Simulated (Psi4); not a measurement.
# C2H8N2 (1,2-dimethylhydrazine): SVWN5/cc-pVDZ

Aim: the vertical singlet–triplet gap of C2H8N2 (1,2-dimethylhydrazine) at SVWN5/cc-pVDZ, from 2 runs. 

Program for the calculation: Psi4 1.11.

1 further run of the same task is left out (set aside as unsound or not needed).

## Step 1: The molecule

The species is C2H8N2 (12 atoms), meant as a singlet with charge 0. As SMILES, `CNNC`. The shape is that of a PBE0-D4/def2-TZVP optimisation. This is one conformer, not always the lowest.

Bond lengths: C1–N2 1.449 Å, N2–N3 1.406 Å, N3–C4 1.449 Å, C1–H5 1.100 Å, C1–H6 1.092 Å, C1–H7 1.094 Å, N2–H8 1.011 Å, N3–H9 1.011 Å, C4–H10 1.100 Å, C4–H11 1.094 Å, C4–H12 1.092 Å. Some angles: C1–N2–N3 117.1°, N2–N3–C4 117.1°, C1–N2–H8 111.1°, N3–N2–H8 107.8°, N2–C1–H5 115.4°, N2–C1–H6 108.1°, N2–C1–H7 109.5°, N2–N3–H9 107.8°, C4–N3–H9 111.1°, N3–C4–H10 115.4°.

## Step 2: Energy and forces at SVWN5/cc-pVDZ

File c2h8n2.in:

```
memory 1600 MB

molecule {
  C
  N 1 r2
  N 2 r3 1 a3
  C 3 r4 2 a4 1 d4
  H 1 r5 2 a5 3 d5
  H 1 r6 5 a6 2 d6
  H 1 r7 6 a7 5 d7
  H 2 r8 3 a8 4 d8
  H 3 r9 2 a9 8 d9
  H 4 r10 3 a10 9 d10
  H 4 r11 10 a11 3 d11
  H 4 r12 11 a12 10 d12

  r2 = 1.448548
  r3 = 1.405586
  a3 = 117.08723
  r4 = 1.448546
  a4 = 117.08713
  d4 = -42.9376
  r5 = 1.099678
  a5 = 115.42944
  d5 = 60.25206
  r6 = 1.092223
  a6 = 108.00655
  d6 = -121.10816
  r7 = 1.093927
  a7 = 107.53744
  d7 = 116.34708
  r8 = 1.011286
  a8 = 107.79958
  d8 = 83.10094
  r9 = 1.011286
  a9 = 107.79917
  d9 = -150.86051
  r10 = 1.09967
  a10 = 115.4296
  d10 = -64.15149
  r11 = 1.093927
  a11 = 108.01793
  d11 = 122.85862
  r12 = 1.092226
  a12 = 107.53712
  d12 = -116.33986
  symmetry c1
}

set basis cc-pVDZ
set reference rks
set puream true
set e_convergence 1e-09
set d_convergence 1e-08
set scf_type pk
set dft_radial_points 99
set dft_spherical_points 590

E = gradient('scf', dft_functional={"name": "SVWN5", "x_functionals": {"LDA_X": {}}, "c_functionals": {"LDA_C_VWN": {}}})
print_variables()
```

The run is started by

```bash
$ psi4 -i c2h8n2.in -o c2h8n2.out -n 1
```

c2h8n2.out:

```text
[...]
  Running in c1 symmetry.
[...]
  Nuclear repulsion =  137.589562244528537
[...]
  Multiplicity = 1
[...]
  Nalpha       = 17
  Nbeta        = 17
[...]
    Number of basis functions: 96
[...]
   @RKS iter   1:  -188.27834113929109    1.48777e-01   1.04676e-02 DIIS/ADIIS
[...]
   @RKS iter  11:  -188.81119798349647   -7.38964e-13   4.66553e-09 DIIS
[...]
    Orbital Energies [Eh]
    ---------------------
    Doubly Occupied:
       1A    -13.859191     2A    -13.859148     3A     -9.787613
       4A     -9.787584     5A     -0.878769     6A     -0.720810
       7A     -0.616758     8A     -0.560977     9A     -0.445098
      10A     -0.430971    11A     -0.403937    12A     -0.375617
      13A     -0.340810    14A     -0.339043    15A     -0.318611
      16A     -0.182980    17A     -0.171529
[...]
  @RKS Final Energy:  -188.81119798349647
   => Energetics <=
    Nuclear Repulsion Energy =            137.5895622445285369
    One-Electron Energy =                -528.8697448684264373
    Two-Electron Energy =                 228.4494886583921698
    DFT Exchange-Correlation Energy =     -25.9805040179907749
    Empirical Dispersion Energy =           0.0000000000000000
    VV10 Nonlocal Energy =                  0.0000000000000000
    Total Energy =                       -188.8111979834964700
[...]
 Multipole Moments:
 ------------------------------------------------------------------------------------
     Multipole            Electronic (a.u.)      Nuclear  (a.u.)        Total (a.u.)
 ------------------------------------------------------------------------------------
 L = 1.  Multiply by 2.5417464519 to convert [e a0] to [Debye]
 Dipole X            :          1.0720333           -1.2293487           -0.1573154
 Dipole Y            :          1.2412256           -1.4233728           -0.1821471
 Dipole Z            :          2.4268784           -2.7830178           -0.3561394
 Magnitude           :                                                    0.4298383
[...]
  -Total Gradient:
     Atom            X                  Y                   Z
    ------   -----------------  -----------------  -----------------
       1        0.001877148195     0.000720408674    -0.017689291217
       2       -0.012786295100     0.013148385795     0.004015080498
       3        0.015873972264    -0.009575433818     0.002976213911
       4       -0.011878648636    -0.012298084934    -0.004959880690
       5        0.010228048626     0.006681632619     0.006903016066
       6       -0.000474946681    -0.011582399789     0.004337874357
       7       -0.010693936484     0.005675123366     0.004380198881
       8        0.012418464472    -0.008375771091    -0.005404874619
       9       -0.014967198258     0.005425168201    -0.000365634398
      10       -0.001229183194     0.003738340117     0.013474469500
      11        0.012245687983    -0.003878499243    -0.000866800565
      12       -0.000613810710     0.010320322416    -0.006801950950
[...]
```

Run time: 20 s. Hardware: 1 thread of Intel Xeon 6975P-C (Granite Rapids), shared host; peak memory 0.87 GiB.

## Step 3: The triplet: the energy at USVWN5/cc-pVDZ

File c2h8n2.xyz:

```xyz
12
C2H8N2
C     -1.080800     0.964670    -0.249390
N     -0.854860    -0.036820     0.772500
N      0.460130    -0.508810     0.926440
C      1.204520    -0.793650    -0.283120
H     -0.832040     0.656880    -1.275390
H     -2.137250     1.240970    -0.226540
H     -0.500310     1.861790    -0.015120
H     -1.456830    -0.837870     0.635930
H      0.957460     0.147610     1.513360
H      1.351280     0.060870    -0.959530
H      0.699840    -1.586040    -0.843560
H      2.188870    -1.169600     0.004410
```

File calc.py:

```python
import psi4

psi4.set_memory('1600 MB')
psi4.set_num_threads(1)
psi4.core.set_output_file('c2h8n2.out', False)

with open('c2h8n2.xyz') as f:
    atoms = ''.join(f.readlines()[2:])
molecule = psi4.geometry('0 3\n' + atoms + 'symmetry c1\nno_reorient\nno_com')

psi4.set_options({
    'basis': 'cc-pVDZ',
    'reference': 'uks',
    'puream': True,
    'e_convergence': 1e-09,
    'd_convergence': 1e-08,
    'scf_type': 'pk',
    'dft_radial_points': 99,
    'dft_spherical_points': 590,
    'maxiter': 100,
})

e_tot = psi4.energy('scf', dft_functional={"name": "SVWN5", "x_functionals": {"LDA_X": {}}, "c_functionals": {"LDA_C_VWN": {}}}, molecule=molecule)
print(f'total energy {e_tot:.8f} hartree = {e_tot * 27.211386:.5f} eV')
```

The run is started by

```bash
$ python calc.py
```

c2h8n2.out:

```text
[...]
  Running in c1 symmetry.
[...]
  Nuclear repulsion =  137.589582114157338
[...]
  Multiplicity = 3
[...]
  Nalpha       = 18
  Nbeta        = 16
[...]
    Number of basis functions: 96
[...]
   @UKS iter   1:  -188.03733302037446    3.89786e-01   1.02520e-02 DIIS/ADIIS
[...]
   @UKS iter  17:  -188.59336486740199   -3.97904e-13   2.23577e-09 DIIS
[...]
   @S^2 Observed:                2.001112129E+00
[...]
    Orbital Energies [Eh]
    ---------------------
    Alpha Occupied:
       1A    -13.958714     2A    -13.958668     3A     -9.823419
       4A     -9.823388     5A     -0.963223     6A     -0.786588
       7A     -0.667245     8A     -0.609503     9A     -0.510043
      10A     -0.491281    11A     -0.466755    12A     -0.419535
      13A     -0.380293    14A     -0.369647    15A     -0.354605
      16A     -0.270478    17A     -0.269882    18A     -0.003907
    Alpha Virtual:
      19A      0.021822    20A      0.039101    21A      0.059799
      22A      0.066154    23A      0.081646    24A      0.094199
      25A      0.098727    26A      0.121729    27A      0.129805
[...]
  @UKS Final Energy:  -188.59336486740199
   => Energetics <=
    Nuclear Repulsion Energy =            137.5895821141573379
    One-Electron Energy =                -526.9076597781695455
    Two-Electron Energy =                 226.5576922027157138
    DFT Exchange-Correlation Energy =     -25.8329794061054940
    Empirical Dispersion Energy =           0.0000000000000000
    VV10 Nonlocal Energy =                  0.0000000000000000
    Total Energy =                       -188.5933648674019878
[...]
 Multipole Moments:
 ------------------------------------------------------------------------------------
     Multipole            Electronic (a.u.)      Nuclear  (a.u.)        Total (a.u.)
 ------------------------------------------------------------------------------------
 L = 1.  Multiply by 2.5417464519 to convert [e a0] to [Debye]
 Dipole X            :          3.3609544           -3.3065861            0.0543683
 Dipole Y            :          4.6458109           -4.5706428            0.0751681
 Dipole Z            :        -14.4657249           14.2316786           -0.2340463
 Magnitude           :                                                    0.2517614
[...]
```

Standard output:

```text
total energy -188.59336487 hartree = -5131.88685 eV
```

Run time: 28 s. Hardware: 1 thread of Intel Xeon 6975P-C (Granite Rapids), shared host; peak memory 0.87 GiB.

## Step 4: Summary of results

At SVWN5/cc-pVDZ:

| quantity | value |
| --- | --- |
| singlet: total energy | -188.81120 Eh |
| singlet: dipole moment | 1.09 D |
| singlet: HOMO energy | -4.67 eV |
| singlet: LUMO energy | 0.87 eV |
| singlet: HOMO–LUMO gap | 5.54 eV |
| singlet: largest force on an atom | 0.965 eV/Å |
| triplet: total energy | -188.59336 Eh |
| triplet: dipole moment | 0.64 D |
| triplet: HOMO energy (highest over α and β) | -0.11 eV |
| triplet: ⟨S²⟩ | 2.001 |
| vertical energy of the triplet above the singlet | 5.928 eV |

At this shape the triplet lies 5.93 eV (137 kcal/mol) above the singlet. The largest force (singlet) is 0.97 eV/Å: the shape isn't a stationary point for this species at this level.
